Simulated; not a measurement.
A nudged elastic band was laid between two geometries of CH2F2 + Cl (6 atoms, charge 0, multiplicity 2).

The calculation used UKS BHLYP-D4/def2-SVP.

```
movable images  : 9
climbing image  : yes
spring          : 5.0 eV/Å²
optimiser       : quadratic models (default)
start path      : through a guess of the saddle point
force threshold : 0.05 eV/Å
iteration limit : 60
end points      : relaxed
```

First end point:

```xyz
6
Properties=species:S:1:pos:R:3
H 0.110 0.437 0.138
C -0.291 -0.546 -0.117
F 0.657 -1.470 0.081
F -0.641 -0.555 -1.408
Cl 1.331 2.935 0.817
H -1.166 -0.802 0.489
```

Last end point:

```xyz
6
Properties=species:S:1:pos:R:3
H 1.300 1.949 0.110
C -0.276 -0.923 -0.369
F 0.159 -2.051 0.135
F -1.166 -1.125 -1.308
Cl 0.533 2.318 1.064
H -0.550 -0.168 0.368
```

What changes between the two ends?

Bonds broken: H1–C2. Bonds formed: H1–Cl5. CH2F2 + Cl becomes CHF2 + ClH.

Give the energies along the band, and the barrier.

The forces met the threshold. The highest image is number 4 of 0 to 10, 39.1 kJ/mol above the first end and 19.4 kJ/mol above the last; the last end lies 19.7 kJ/mol above the first. A vibrational analysis at the climbing image gives one clearly imaginary mode, 1089i cm⁻¹: a first-order saddle point.

| image | path coordinate (Å) | energy (kJ/mol) | H1–C2 (Å) | H1–Cl5 (Å) |
| --- | --- | --- | --- | --- |
| 0 | 0.00 | 0.0 | 1.09 | 2.86 |
| 1 | 0.30 | 2.4 | 1.09 | 2.54 |
| 2 | 0.61 | 8.2 | 1.10 | 2.21 |
| 3 | 0.91 | 17.0 | 1.13 | 1.86 |
| 4 | 1.22 | 39.1 | 1.40 | 1.44 |
| 5 | 1.65 | 27.0 | 1.85 | 1.30 |
| 6 | 2.07 | 22.8 | 2.18 | 1.29 |
| 7 | 2.50 | 21.4 | 2.40 | 1.28 |
| 8 | 2.93 | 20.3 | 2.65 | 1.28 |
| 9 | 3.36 | 19.9 | 2.97 | 1.28 |
| 10 | 3.79 | 19.7 | 3.31 | 1.28 |

What is the geometry of the highest image?


```xyz
6
Properties=species:S:1:pos:R:3
H 0.317 0.774 0.215
C -0.238 -0.472 -0.102
F 0.691 -1.364 0.111
F -0.580 -0.426 -1.361
Cl 0.900 2.049 0.557
H -1.090 -0.560 0.579
```

What are the harmonic wavenumbers there?

1089i, 78, 135, 442, 610, 903, 926, 1228, 1282, 1292, 1452, 3212 cm⁻¹.

Time of the run: 4 min on 2 threads of Arm Neoverse V2 (shared host), peak memory 0.2 GiB.
